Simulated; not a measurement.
A nudged elastic band was laid between two geometries of BH$_{5}$S (7 atoms, charge 0, multiplicity 1).

Computed with an electronic-structure code, RKS B3LYP-D4/def2-SVP.

| Property | Result |
| --- | --- |
| movable images | 5 |
| climbing image | yes |
| spring | 5.0 eV/Å² |
| optimiser | quadratic models (default) |
| start path | through a guess of the saddle point |
| force threshold | 0.05 eV/Å |
| iteration limit | 60 |
| end points | relaxed |

Image 0:

```xyz
7
Properties=species:S:1:pos:R:3
B -0.002 -0.017 0.008
H -0.560 0.456 0.974
H 1.184 0.224 -0.106
H -0.624 -0.013 -1.036
S 0.090 -2.038 0.351
H -1.177 -2.340 0.729
H 0.553 -2.109 1.624
```

Image 6:

```xyz
7
Properties=species:S:1:pos:R:3
B 0.222 -0.552 -0.821
H -0.285 -0.045 3.172
H 1.290 -0.010 -0.916
H -0.805 -0.024 -1.150
S 0.251 -2.200 -0.156
H -1.075 -2.475 -0.191
H -0.133 -0.531 2.606
```

**Question.** What changes between the two ends?

**Answer.** Bonds broken: B1–H2, S5–H7. Bonds formed: H2–H7. BH5S becomes BH3S + H2.

**Question.** Give the energies along the band, and the barrier.

**Answer.** It converged. The highest image is number 2 of 0 to 6, 0.73 eV above the first end and 0.99 eV above the last; the last end lies 0.26 eV below the first. A vibrational analysis at the climbing image gives one clearly imaginary mode, 811i cm⁻¹: a first-order saddle point. The orbitals stay closed-shell, which can raise the energy where a bond breaks towards radicals; this wasn't checked here.

```csv
image,path coordinate (Å),energy (eV),B1–H2 (Å),S5–H7 (Å),H2–H7 (Å)
0,0.00,0.00,1.21,1.36,2.87
1,0.95,0.21,1.21,1.35,2.12
2,1.90,0.73,1.29,1.62,1.13
3,2.73,0.13,1.93,2.41,0.77
4,3.56,-0.21,2.67,3.01,0.76
5,4.39,-0.26,3.47,3.35,0.76
6,5.22,-0.26,4.06,3.25,0.76
```

**Question.** What is the geometry of the highest image?

**Answer.** 
```xyz
7
Properties=species:S:1:pos:R:3
B 0.096 -0.259 0.058
H -0.150 0.177 1.245
H 1.212 0.095 -0.214
H -0.864 -0.038 -0.628
S 0.260 -2.290 0.422
H -1.062 -2.577 0.387
H -0.028 -0.944 1.273
```

**Question.** What are the harmonic wavenumbers there?

**Answer.** 811i, 370, 533, 637, 873, 941, 1056, 1102, 1125, 1306, 1735, 2186, 2578, 2669, 2695 cm⁻¹.

Run time: 92 s on 1 thread of Arm Neoverse V2, with other jobs on the host, peak memory 0.1 GiB.
